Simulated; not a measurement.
One group Y is varied and pulled off as a radical: Y-Sn(N(CH3)2)3. Isolated molecules, 0 K electronic values unless said otherwise. Each species was relaxed from one start; no search for lower structures was made at this level. In the def2 sets, heavy atoms carry core potentials. Strings in code marks are SMILES. Quantity: electronic energy of homolysis of the metal–ligand bond (relaxed doublet parts, no counterpoise, zero-point or spin–orbit term). Level 1: PBE-D3(BJ)/def2-SVP // PBE0-D3(BJ)/def2-SVP. Level 2: PBE0-D3(BJ)/def2-SVP. In def2-SVP the basis set superposition error makes bonds too strong.

```csv
case,level 1 (kcal/mol),level 2 (kcal/mol)
benzyl: `C[N](C)[Sn]([CH2]c1ccccc1)([N](C)C)[N](C)C`,41.1,49.5
tert-butyl: `C[N](C)[Sn]([N](C)C)([N](C)C)[C](C)(C)C`,41.1,48.9
isopropyl: `C[CH](C)[Sn]([N](C)C)([N](C)C)[N](C)C`,45.3,52.8
but-3-enyl: `C=CC[CH2][Sn]([N](C)C)([N](C)C)[N](C)C`,49.9,57.5
methyl: `C[N](C)[Sn]([CH3])([N](C)C)[N](C)C`,53.9,61.0
"2,2,2-trifluoroethyl: `C[N](C)[Sn]([CH2]C(F)(F)F)([N](C)C)[N](C)C`",56.5,withheld
vinyl: `C=[CH][Sn]([N](C)C)([N](C)C)[N](C)C`,59.8,67.5
```

**Question.** Fit level 2 = a + b·x to the 6 complete rows by least squares, with x = level 1 in kcal/mol. Give a, b and the rms residual, and predict the withheld value.

**Answer.** Means of the 6 rows: x̄ = 48.517, ȳ = 56.2 kcal/mol. Σ(x − x̄)² = 278.57 and Σ(x − x̄)(y − ȳ) = 269.91, so b = 0.969 and a = ȳ − b·x̄ = 9.19 kcal/mol. The rms residual is 0.33 kcal/mol. At x = 56.5 the line gives 63.9 kcal/mol. The run for 2,2,2-trifluoroethyl: `C[N](C)[Sn]([CH2]C(F)(F)F)([N](C)C)[N](C)C` gave 63.7 kcal/mol, so the line is off by 0.2 kcal/mol, within twice the rms residual.

Codes: unnamed code.
